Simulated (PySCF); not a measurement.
2-propanethiol, C3H8S, SMILES CC(C)S, point group C1.

Level: B3LYP/pcSseg-1 in PySCF (density fitting, grid level 2); geometry and Hessian at that level, cubic constants and property derivatives from steps of ±0.6 along each species' dimensionless normal coordinates, second-order vibrational perturbation theory. The parent has the commonest isotopes.

Equilibrium geometry (Å):

```csv
atom,x,y,z
C1,-1.4284,-0.1674,-0.0150
C2,0.0771,-0.3777,0.1459
C3,0.8422,0.9400,0.2413
S4,0.6498,-1.4171,-1.2877
H5,-1.6536,0.3909,-0.9318
H6,-1.8175,0.4078,0.8336
H7,-1.9665,-1.1202,-0.0535
H8,0.2548,-0.9699,1.0503
H9,0.4865,1.5227,1.1018
H10,0.7011,1.5407,-0.6641
H11,1.9172,0.7753,0.3735
H12,1.9420,-1.5278,-0.8983
```

Task: Give the equilibrium and ground-state rotational constants (MHz) of parent; ²H at 11.

Result: 
| species | Ae | Be | Ce | A0 | B0 | C0 | Δ0 (u Å²) | harmonic ZPE (cm⁻¹) |
| --- | --- | --- | --- | --- | --- | --- | --- | --- |
| parent | 7837.7 | 4408.7 | 3105 | 7755.6 | 4367.9 | 3073.2 | -16.415 | 22474 |
| ²H at 11 | 7307.2 | 4381.8 | 3007.3 | 7234 | 4340.8 | 2976.9 | -16.522 | 21774 |

Δ0 = Ic − Ia − Ib from the ground-state constants.

Task: How is the parent's vibrational correction B0 − Be made up?

Result: 
```json
{"axis": "a", "harmonic": "15.1", "Coriolis": "-15.8", "cubic": "-81.4", "total (MHz)": "-82.1"}
{"axis": "b", "harmonic": "7.54", "Coriolis": "-5.07", "cubic": "-43.3", "total (MHz)": "-40.8"}
{"axis": "c", "harmonic": "2.14", "Coriolis": "-1.72", "cubic": "-32.3", "total (MHz)": "-31.8"}
```

Task: And its quartic centrifugal distortion constants from the harmonic force field?

Result: Asymmetric top, A reduction, Ir representation: ΔJ = 1.46 kHz, ΔJK = 2.35 kHz, ΔK = 2.56 kHz, δJ = 0.438 kHz, δK = 3.21 kHz.

A mode lies under 250 cm⁻¹, where this perturbation treatment is rough. Internal rotors are held in one well.

The PySCF run behind this (12 atoms in its input) took 27 min of wall time on one thread of Arm Neoverse V2, with a peak memory of 0.64 GiB. The host was shared, so the time is rough.
